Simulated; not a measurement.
Input:

```yaml
crystal:
  periodic: [false, false, false]
  atoms:
    - { symbol: Al, position_ang: [0.0, 0.0, 0.0] }
    - { symbol: O, position_ang: [1.2704, 0.0, 1.5187] }
    - { symbol: Si, position_ang: [-0.0443, -0.4067, 2.4823] }
    - { symbol: H, position_ang: [-0.9686, -1.2403, 1.7191] }
    - { symbol: H, position_ang: [0.4198, -1.1432, 3.6544] }
    - { symbol: H, position_ang: [-0.7283, 0.8095, 2.912] }
    - { symbol: H, position_ang: [1.7458, 0.0, 0.2228] }
    - { symbol: H, position_ang: [-1.351, 0.0, -0.78] }
basis:
  gaussian: { orbitals: def2-SVP }
hamiltonian:
  xc: pbe0
relax:
  f_tol: 0.15
  max_steps: 25
  restrain:
    - { distance: [1, 6], at: 2.21, k: 30.0 }
    - { distance: [0, 1], at: 1.78, k: 30.0 }
    - { distance: [0, 6], at: 1.56, k: 30.0 }
```

Run as:

```bash
$ dft run input.yaml --threads 1 --pin off --max-ram 2048MiB --backend cpu --events-out ev --progress --plain --runs-dir out
```

Hardware: 1 thread of Arm Neoverse V1, on a shared host.

**Question.** Roughly how long does this run take, and how much memory?

**Answer.** 28 s, with a peak of 0.16 GiB, for 10 ionic steps.
